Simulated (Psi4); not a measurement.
# CH5Si (SMILES C[SiH2]): USVWN5/aug-cc-pVDZ

What is the vertical ionisation energy of CH5Si at USVWN5/aug-cc-pVDZ? Input form: a Python script.

The calculation is run with Psi4 1.11.

1 further run of the same task is left out (it didn't finish).

**1. The structure to begin with**

CH5Si has 7 atoms, charge 0, and is taken as a doublet. SMILES: `C[SiH2]`. The shape is that of a PBE0-D4/def2-TZVP optimisation.

Bond lengths: C1–Si2 1.875 Å, C1–H3 1.094 Å, C1–H4 1.092 Å, C1–H5 1.092 Å, Si2–H6 1.491 Å, Si2–H7 1.490 Å. Angles: C1–Si2–H6 111.8°, C1–Si2–H7 111.8°, Si2–C1–H3 110.5°, Si2–C1–H4 110.8°, Si2–C1–H5 110.8°, H6–Si2–H7 109.5°, H3–C1–H4 108.1°, H3–C1–H5 108.2°, H4–C1–H5 108.3°.

**2. The energy at USVWN5/aug-cc-pVDZ**

Input file run.py:

```python
import psi4

psi4.set_memory(2200000000)
psi4.set_num_threads(1)
psi4.core.set_output_file('run.log', False)

geom = psi4.geometry("""
0 2
C     -0.122600    -0.803200     0.095200
Si     0.176200     1.034800     0.314000
H     -0.204800    -1.054900    -0.966600
H      0.699200    -1.383300     0.519500
H     -1.047100    -1.107700     0.589500
H     -0.951500     1.846400    -0.225700
H      1.450600     1.468000    -0.326000
symmetry c1
no_reorient
no_com
""")

psi4.set_options({
    'basis': 'aug-cc-pVDZ',
    'reference': 'uks',
    'puream': True,
    'e_convergence': 1e-09,
    'd_convergence': 1e-08,
    'scf_type': 'pk',
    'dft_radial_points': 99,
    'dft_spherical_points': 590,
    'maxiter': 100,
})

E, wfn = psi4.energy('scf', dft_functional={"name": "SVWN5", "x_functionals": {"LDA_X": {}}, "c_functionals": {"LDA_C_VWN": {}}}, return_wfn=True)
psi4.oeprop(wfn, 'MAYER_INDICES', 'DIPOLE', 'LOWDIN_CHARGES', title='SCF')
print(f'total energy {E:.8f} hartree = {E * 27.211386:.5f} eV')
```

Started as:

```bash
$ python run.py
```

run.log:

```text
[...]
  Running in c1 symmetry.
[...]
  Nuclear repulsion =   55.683077117445883
[...]
  Multiplicity = 2
[...]
  Nalpha       = 13
  Nbeta        = 12
[...]
    Number of basis functions: 95
[...]
   @UKS iter   1:  -328.51752516435772   -1.32580e-02   9.64689e-03 DIIS/ADIIS
[...]
   @UKS iter  12:  -328.97510463168277   -2.84217e-13   2.00781e-09 DIIS
[...]
   @S^2 Observed:                7.513676908E-01
[...]
    Orbital Energies [Eh]
    ---------------------
    Alpha Occupied:
       1A    -65.132110     2A     -9.777459     3A     -5.028581
       4A     -3.472895     5A     -3.468824     6A     -3.468592
       7A     -0.641193     8A     -0.463400     9A     -0.375549
      10A     -0.373021    11A     -0.300975    12A     -0.300948
      13A     -0.175135
    Alpha Virtual:
      14A     -0.026659    15A     -0.003770    16A      0.013179
      17A      0.015107    18A      0.020582    19A      0.021595
      20A      0.045460    21A      0.049083    22A      0.053373
      23A      0.068517    24A      0.073147    25A      0.080885
[...]
  @UKS Final Energy:  -328.97510463168277
   => Energetics <=
    Nuclear Repulsion Energy =             55.6830771174458832
    One-Electron Energy =                -565.5323704008569621
    Two-Electron Energy =                 207.4085154842072711
    DFT Exchange-Correlation Energy =     -26.5343268324789463
    Empirical Dispersion Energy =           0.0000000000000000
    VV10 Nonlocal Energy =                  0.0000000000000000
    Total Energy =                       -328.9751046316827683
[...]
 Multipole Moments:
 ------------------------------------------------------------------------------------
     Multipole            Electronic (a.u.)      Nuclear  (a.u.)        Total (a.u.)
 ------------------------------------------------------------------------------------
 L = 1.  Multiply by 2.5417464519 to convert [e a0] to [Debye]
 Dipole X            :         -3.2315629            3.1702045           -0.0613584
 Dipole Y            :        -18.2041020           17.8324006           -0.3717014
 Dipole Z            :         -8.6833401            8.6131827           -0.0701574
 Magnitude           :                                                    0.3832086
[...]
```

The script printed:

```text
total energy -328.97510463 hartree = -8951.86856 eV
```

Run time: 27 s. Hardware: 1 thread of Intel Xeon Platinum 8259CL at 2.50GHz (Skylake/Cascade Lake), shared host; peak memory 0.75 GiB.

**3. The singlet cation: energy and gradient at SVWN5/aug-cc-pVDZ**

Input file calc.py:

```python
import psi4

psi4.set_memory(2200000000)
psi4.set_num_threads(1)
psi4.set_output_file('run.log', False)

m = psi4.geometry("""
1 1
C     -0.122600    -0.803200     0.095200
Si     0.176200     1.034800     0.314000
H     -0.204800    -1.054900    -0.966600
H      0.699200    -1.383300     0.519500
H     -1.047100    -1.107700     0.589500
H     -0.951500     1.846400    -0.225700
H      1.450600     1.468000    -0.326000
symmetry c1
no_reorient
no_com
""")

options = {'basis': 'aug-cc-pVDZ', 'reference': 'rks', 'puream': True, 'e_convergence': 1e-09, 'd_convergence': 1e-08, 'scf_type': 'pk', 'dft_radial_points': 99, 'dft_spherical_points': 590}
psi4.set_options(options)

e, wfn = psi4.gradient("scf", dft_functional={"name": "SVWN5", "x_functionals": {"LDA_X": {}}, "c_functionals": {"LDA_C_VWN": {}}}, return_wfn=True)
print('gradient / Eh bohr^-1')
print(e.np.round(6))
print(f'energy = {wfn.energy():.10f} Eh')
```

Started as:

```bash
$ python calc.py
```

run.log:

```text
[...]
  Running in c1 symmetry.
[...]
  Nuclear repulsion =   55.683077117445883
[...]
  Multiplicity = 1
[...]
  Nalpha       = 12
  Nbeta        = 12
[...]
    Number of basis functions: 95
[...]
   @RKS iter   1:  -328.26617042318441    2.38097e-01   9.21627e-03 ADIIS/DIIS
[...]
   @RKS iter  11:  -328.67550575456426   -7.90692e-11   9.62763e-09 DIIS
[...]
    Orbital Energies [Eh]
    ---------------------
    Doubly Occupied:
       1A    -65.446221     2A    -10.003962     3A     -5.336130
       4A     -3.785786     5A     -3.773581     6A     -3.773235
       7A     -0.866312     8A     -0.714274     9A     -0.594608
      10A     -0.592641    11A     -0.541216    12A     -0.538171
[...]
  @RKS Final Energy:  -328.67550575456426
   => Energetics <=
    Nuclear Repulsion Energy =             55.6830771174458832
    One-Electron Energy =                -558.9192456364817190
    Two-Electron Energy =                 200.8137659789010740
    DFT Exchange-Correlation Energy =     -26.2531032144294443
    Empirical Dispersion Energy =           0.0000000000000000
    VV10 Nonlocal Energy =                  0.0000000000000000
    Total Energy =                       -328.6755057545642558
[...]
 Multipole Moments:
 ------------------------------------------------------------------------------------
     Multipole            Electronic (a.u.)      Nuclear  (a.u.)        Total (a.u.)
 ------------------------------------------------------------------------------------
 L = 1.  Multiply by 2.5417464519 to convert [e a0] to [Debye]
 Dipole X            :         -2.9648768            3.1702045            0.2053277
 Dipole Y            :        -16.7045962           17.8324006            1.1278044
 Dipole Z            :         -7.9563536            8.6131827            0.6568291
 Magnitude           :                                                    1.3211838
[...]
  -Total Gradient:
     Atom            X                  Y                   Z
    ------   -----------------  -----------------  -----------------
       1       -0.004821517379    -0.019961949407    -0.040543802464
       2        0.007769900701     0.033739447871     0.057987834859
       3       -0.000476348655    -0.007725965343     0.018968270020
       4       -0.009025088669     0.008230623556    -0.002453875484
       5        0.010917696863     0.005073588510    -0.003288133619
       6        0.008442305231    -0.011345809379    -0.015785184207
       7       -0.012806880002    -0.008009571993    -0.014884825140
[...]
```

On the terminal:

```text
gradient / Eh bohr^-1
[[-0.004822 -0.019962 -0.040544]
 [ 0.00777   0.033739  0.057988]
 [-0.000476 -0.007726  0.018968]
 [-0.009025  0.008231 -0.002454]
 [ 0.010918  0.005074 -0.003288]
 [ 0.008442 -0.011346 -0.015785]
 [-0.012807 -0.00801  -0.014885]]
energy = -328.6755057546 Eh
```

Run time: 31 s. Hardware: 1 thread of Intel Xeon Platinum 8259CL at 2.50GHz (Skylake/Cascade Lake), shared host; peak memory 0.75 GiB.

**4. What came out**

Level: USVWN5/aug-cc-pVDZ.

| quantity | value |
| --- | --- |
| doublet CH5Si: total energy | -328.97510 Eh |
| doublet CH5Si: dipole moment | 0.97 D |
| doublet CH5Si: HOMO energy (highest over α and β) | -4.77 eV |
| doublet CH5Si: LUMO energy (lowest over α and β) | -3.50 eV |
| doublet CH5Si: ⟨S²⟩ | 0.751 |
| singlet cation: total energy | -328.67551 Eh |
| singlet cation: HOMO energy | -14.64 eV |
| singlet cation: LUMO energy | -11.46 eV |
| singlet cation: HOMO–LUMO gap | 3.19 eV |
| singlet cation: largest force on an atom | 3.473 eV/Å |
| vertical ionisation energy (to the singlet cation) | 8.153 eV |

In words: Removing an electron at fixed nuclei costs 8.15 eV (188 kcal/mol). 
